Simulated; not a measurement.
# One shape, several levels: doublet [SO3]−

Aim: a comparison of 6 runs (UPBE/STO-3G, USVWN5/STO-3G, UMP2/STO-3G, UCCSD/STO-3G, UCCSD(T)/STO-3G, FCI/STO-3G) of doublet [SO3]−. 

Program for the calculation: unnamed code.

32 further runs of the same task are left out: 12 that didn't finish, 20 set aside as unsound or not needed.

## Step 1: The molecule

[SO3]−: 4 atoms, total charge -1, spin state doublet. As SMILES of the parent species, `O=S(=O)=O`. The coordinates come from a PBE0-D4/def2-TZVP relaxation. That shape belongs to the parent species and isn't relaxed for this state.

Bond lengths: O1–S2 1.419 Å, S2–O3 1.419 Å, S2–O4 1.419 Å. Angles: O1–S2–O3 120.0°, O1–S2–O4 120.0°, O3–S2–O4 120.0°.

## Step 2: The energy at UPBE/STO-3G (run 1)

Input file job.yaml:

```yaml
crystal:
  periodic: [false, false, false]
  atoms:
    - symbol: O
      position_ang: [-1.121570, -0.684610, 0.536720]
    - symbol: S
      position_ang: [0.000010, -0.000030, -0.000040]
    - symbol: O
      position_ang: [1.308940, -0.327680, 0.440460]
    - symbol: O
      position_ang: [-0.187380, 1.012320, -0.977150]
basis:
  gaussian:
    orbitals: STO-3G
total_charge: -1
magnetization:
  spin_polarized: true
  initial_magnetization: 1
hamiltonian:
  xc: pbe
accuracy: high
```

Command:

```console
$ dft run job.yaml --threads 1 --pin off --max-ram 3480MiB --events-out events.jsonl --progress --plain --runs-dir runs
```

The log of the run:

```text
Warning: RAYON_NUM_THREADS=1 ignored (pool sized by the plan → 1); use --threads N
Functional definition: PBE
  name "PBE"
  parameter kappa = 0.804
  parameter beta = 0.06672455060314922
  exchange = pbe_x(kappa = kappa, mu = beta*pi^2/3)
  correlation = pbe_c(beta = beta)
465 factors; integrals over basis functions are off by at most 2.8e-8 eV
mean field evaluation 1: about -16735.9333 eV, gradient 3.3e1 eV
mean field evaluation 2: about -16737.2290 eV, gradient 3.0e1 eV
mean field evaluation 4: about -16743.6237 eV, gradient 2.2e-1 eV
mean field evaluation 8: about -16743.6224 eV, gradient 4.6e-3 eV
mean field evaluation 16: about -16743.6224 eV, gradient 3.4e-8 eV
mean field -16743.62244736 eV, -615.3167757057 hartree, gradient 3.5e-8 eV, S^2 0.750118; 0 other end points of the search recorded, 0 dependent functions left out
reference -16743.62244831 eV, -615.3167757404 hartree; 21, 20 occupied and 3, 4 virtual orbitals, 465 factors
Total energy: -16743.62244831 eV, -615.3167757404 hartree
```

It took 2.1 s on 1 thread of Arm Neoverse V1, shared host; peak memory 0.13 GiB.

## Step 3: A single-point energy at USVWN5/STO-3G (run 2)

Input file job.yaml:

```yaml
basis:
  gaussian:
    orbitals: STO-3G
crystal:
  periodic: [false, false, false]
  atoms:
    - {symbol: O, position_ang: [-1.121570, -0.684610, 0.536720]}
    - {symbol: S, position_ang: [0.000010, -0.000030, -0.000040]}
    - {symbol: O, position_ang: [1.308940, -0.327680, 0.440460]}
    - {symbol: O, position_ang: [-0.187380, 1.012320, -0.977150]}
total_charge: -1
magnetization:
  spin_polarized: true
  initial_magnetization: 1
hamiltonian:
  xc: {name: SVWN5}
accuracy: high
```

Command:

```console
$ dft run job.yaml --threads 1 --pin off --max-ram 3480MiB --events-out events.jsonl --progress --plain --runs-dir runs
```

The log of the run:

```text
Warning: RAYON_NUM_THREADS=1 ignored (pool sized by the plan → 1); use --threads N
Functional definition: SVWN5
  name "SVWN5"
  exchange = slater_x
  correlation = vwn5_c
465 factors; integrals over basis functions are off by at most 2.8e-8 eV
mean field evaluation 1: about -16665.0275 eV, gradient 3.4e1 eV
mean field evaluation 2: about -16666.0211 eV, gradient 3.1e1 eV
mean field evaluation 4: about -16672.7468 eV, gradient 2.4e-1 eV
mean field evaluation 8: about -16672.7440 eV, gradient 5.5e-3 eV
mean field evaluation 16: about -16672.7440 eV, gradient 3.6e-8 eV
mean field -16672.74400987 eV, -612.7120411708 hartree, gradient 3.6e-8 eV, S^2 0.750047; 0 other end points of the search recorded, 0 dependent functions left out
reference -16672.74401078 eV, -612.7120412043 hartree; 21, 20 occupied and 3, 4 virtual orbitals, 465 factors
Total energy: -16672.74401078 eV, -612.7120412043 hartree
```

Run time: 1.2 s. Hardware: 1 thread of Arm Neoverse V1, shared host; peak memory 0.11 GiB.

Runs 3 to 5 aren't shown in full; the table further down has their settings and results.

## Step 4: A single-point energy at FCI/STO-3G (run 6)

Input file run.yaml:

```yaml
crystal:
  periodic: [false, false, false]
  atoms:
    - {symbol: O, position_ang: [-1.121570, -0.684610, 0.536720]}
    - {symbol: S, position_ang: [0.000010, -0.000030, -0.000040]}
    - {symbol: O, position_ang: [1.308940, -0.327680, 0.440460]}
    - {symbol: O, position_ang: [-0.187380, 1.012320, -0.977150]}
basis:
  gaussian: {orbitals: STO-3G}
total_charge: -1
magnetization: {spin_polarized: true, initial_magnetization: 1}
correlation: {method: fci, frozen_orbitals: {O: 1, S: 5}}
accuracy: high
```

Command:

```console
$ dft run run.yaml --threads 1 --pin off --max-ram 3480MiB --events-out events.jsonl --progress --plain --runs-dir runs
```

The log of the run:

```text
Warning: RAYON_NUM_THREADS=1 ignored (pool sized by the plan → 1); use --threads N
Functional definition: HF
  name "HF"
  exchange = exact_x
  correlation = 0
465 factors; integrals over basis functions are off by at most 2.8e-8 eV
mean field evaluation 1: about -16704.5806 eV, gradient 2.7e1 eV
mean field evaluation 2: about -16704.7302 eV, gradient 2.7e1 eV
mean field evaluation 4: about -16710.0080 eV, gradient 1.2e0 eV
mean field evaluation 8: about -16710.0283 eV, gradient 2.2e-8 eV
mean field -16710.02834122 eV, -614.0822150759 hartree, gradient 2.2e-8 eV, S^2 0.752864; 0 other end points of the search recorded, 0 dependent functions left out
8 core orbitals not correlated: weight in the atoms' cores, before any rotation towards them, 1.000 or more for the frozen orbitals, at most 0.000 for the correlated occupied ones
reference -16710.00652782 eV, -614.0814134480 hartree; 13, 12 occupied and 3, 4 virtual orbitals, 465 factors
state -16714.07421137 eV, -614.2308980613 hartree
Total energy: -16714.07421137 eV, -614.2308980613 hartree
```

Wall time 6.6 s (1 thread of Arm Neoverse V1, shared host); peak memory 0.17 GiB.

## Step 5: Overview of the runs

```csv
run,level,frozen core orbitals,energy (Eh),⟨S²⟩,wall time
1,UPBE/STO-3G,–,-615.316776,0.750,2.1 s
2,USVWN5/STO-3G,–,-612.712041,0.750,1.2 s
3,UMP2/STO-3G,8,-614.198532,0.753,0.22 s
4,UCCSD/STO-3G,8,-614.221057,0.753,0.46 s
5,UCCSD(T)/STO-3G,8,-614.229099,0.753,0.48 s
6,FCI/STO-3G,8,-614.230898,–,6.6 s
```

## Step 6: Summary of results

```
                                          quantity          value
                               run 6: total energy  -614.23090 Eh
run 6: correlation energy (8 core orbitals frozen)     -149.5 mEh
```

**Reading.** Against full CI in this basis: UMP2 +32.4 mEh; UCCSD +9.8 mEh; UCCSD(T) +1.8 mEh. Totals of different functionals can't be ranked against each other. In runs 1, 2, 3, 4, 5, 6 the basis is minimal, so the values are rough. All runs together took 11 s, the longest 6.6 s.
